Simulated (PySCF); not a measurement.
C4H7O (charge -1).
SMILES with atom numbers: `[CH2:1]=[C:2]([O-:3])[CH2:4][CH3:5]` (hydrogens: H6, H7 on C1; H8, H9 on C4; H10, H11, H12 on C5)

Theory: PBE0-D3(BJ)/def2-SVP geometry optimisation, gas phase (PySCF).

(1) Give the optimised bond lengths and angles.

Answers

(1) 
```csv
bond,length (Å)
C1=C2,1.385
C2–O3,1.262
C2–C4,1.551
C4–C5,1.521
C1–H6,1.096
C1–H7,1.095
"C4–H8, C4–H9",1.106
"C5–H10, C5–H11, C5–H12",1.104
```

Bonds in one row agree within 0.01 Å and their mean is given. A selection of angles:
```csv
angle,degrees
C2–C1–H6,120.0
C2–C1–H7,121.6
H6–C1–H7,118.4
C1–C2–O3,128.8
C1–C2–C4,116.1
O3–C2–C4,115.1
C2–C4–C5,110.8
C2–C4–H8,111.8
C2–C4–H9,107.0
C5–C4–H8,111.5
C5–C4–H9,108.2
H8–C4–H9,107.2
C4–C5–H10,110.9
C4–C5–H11,106.8
C4–C5–H12,113.6
H10–C5–H11,107.6
H11–C5–H12,109.7
```

Dihedral angles: C1–C2–C4–C5 -131° (anticlinal). The mirror-image conformer, all signs reversed, is as good.

C2 (vinylic carbon bearing oxygen) is planar (angles 128.8°, 116.1° and 115.1°, sum 360.0°, 0.00 Å off the plane of its three neighbours). Of the pairs four or more bonds apart, O3···H11 is among the closest relative to their van der Waals radii: 2.40 Å, 88 % of the sum of Bondi's values. The 3 C–C bonds span 1.385 Å (C1=C2, drawn double in one of several resonance forms) to 1.551 Å (C2–C4, drawn single), a spread of 0.166 Å. C1 (carbon bonded to C and 2 H) is planar (angles 121.6°, 120.0° and 118.4°, sum 360.0°, 0.01 Å off the plane of its three neighbours).

Point group: C1 (no symmetry element, even within 0.4 Å). Stationary, but not proved a minimum. The geometry's basis has no diffuse functions, a weakness for an anion.

Time and hardware: the PBE0-D3(BJ)/def2-SVP geometry optimisation behind this (12 atoms in its input) needed 40 s of wall time on one thread (processor not recorded).
